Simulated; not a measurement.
Geometry (Å), basis def2-TZVPD:
```xyz
11

O     -0.12773    -0.12311     1.32424
C     -0.00560    -0.01303     0.05922
C      0.07681     1.30131    -0.59225
C      0.05130    -1.27018    -0.69033
H     -0.25718     2.12015     0.04404
H      0.28338    -2.11713    -0.04931
H     -0.47152     1.29429    -1.53586
H      1.13164     1.46418    -0.85506
H      0.74230    -1.18908    -1.53062
H     -0.94637    -1.42305    -1.12830
H     -0.19552     0.72691     1.80132
```

Output of a run of the program:

```
WARN dft: RAYON_NUM_THREADS=4 ignored (pool sized by the plan → 4); use --threads N
Functional definition: revPBE
integrals: 0.10 GiB planned
1063 factors; their error is unknown
mean field: 0.98 GiB planned
mean field evaluation 1: about -5246.5959 eV, gradient 9.7e1 eV
mean field evaluation 2: about -5225.1240 eV, gradient 1.3e2 eV
mean field evaluation 4: about -5265.1497 eV, gradient 1.2e1 eV
mean field evaluation 8: about -5265.4314 eV, gradient 1.9e-1 eV
mean field evaluation 16: about -5265.3878 eV, gradient 3.7e-4 eV
mean field -5265.38783582 eV, -193.4994339582 hartree, gradient 2.1e-5 eV, S^2 0.000000; 0 other end points of the search recorded, 0 dependent functions left out
the calculation of the forces begins
reference -5265.38788779 eV, -193.4994358680 hartree; 16, 16 occupied and 198, 198 virtual orbitals, 1063 factors
Total energy: -5265.38788779 eV, -193.4994358680 hartree
Atom 0 at    -0.127730    -0.123106     1.324240 Å, force    -0.067698    -0.532345     0.780180 eV/Å
Atom 1 at    -0.005598    -0.013031     0.059220 Å, force     0.061078     0.144913    -0.608521 eV/Å
Atom 2 at     0.076812     1.301309    -0.592247 Å, force    -0.054315    -0.010872     0.044244 eV/Å
Atom 3 at     0.051302    -1.270180    -0.690327 Å, force     0.051468    -0.005404     0.068097 eV/Å
Atom 4 at    -0.257178     2.120145     0.044044 Å, force    -0.077884     0.249320     0.159013 eV/Å
Atom 5 at     0.283380    -2.117130    -0.049315 Å, force     0.049989    -0.263828     0.155467 eV/Å
Atom 6 at    -0.471517     1.294286    -1.535864 Å, force    -0.126983     0.025614    -0.278124 eV/Å
Atom 7 at     1.131642     1.464176    -0.855061 Å, force     0.275527     0.070909    -0.096145 eV/Å
Atom 8 at     0.742303    -1.189078    -1.530620 Å, force     0.167777     0.002008    -0.249914 eV/Å
Atom 9 at    -0.946370    -1.423049    -1.128304 Å, force    -0.254632    -0.067152    -0.140131 eV/Å
Atom 10 at    -0.195518     0.726906     1.801323 Å, force    -0.024327     0.386837     0.165835 eV/Å
Dipole moment:    -0.004954     0.298423    -0.049291 e Å
```

Question: Write an input that produces this run.

Answer: One answer among several that fit: 
Input:
```yaml
crystal:
  periodic: [false, false, false]
  atoms:
    - {symbol: O, position_ang: [-0.12772971, -0.12310551, 1.32424015]}
    - {symbol: C, position_ang: [-0.00559836, -0.01303083, 0.05921981]}
    - {symbol: C, position_ang: [0.07681222, 1.30130937, -0.59224654]}
    - {symbol: C, position_ang: [0.05130217, -1.27018044, -0.69032725]}
    - {symbol: H, position_ang: [-0.25717763, 2.12014548, 0.04404421]}
    - {symbol: H, position_ang: [0.28337974, -2.11713039, -0.04931489]}
    - {symbol: H, position_ang: [-0.47151742, 1.29428595, -1.53586417]}
    - {symbol: H, position_ang: [1.13164237, 1.46417555, -0.85506132]}
    - {symbol: H, position_ang: [0.74230290, -1.18907807, -1.53062019]}
    - {symbol: H, position_ang: [-0.94637008, -1.42304853, -1.12830401]}
    - {symbol: H, position_ang: [-0.19551848, 0.72690564, 1.80132319]}
basis:
  gaussian:
    orbitals: def2-TZVPD
hamiltonian:
  xc: {name: revPBE}
total_charge: 1
output: {forces: true}
```
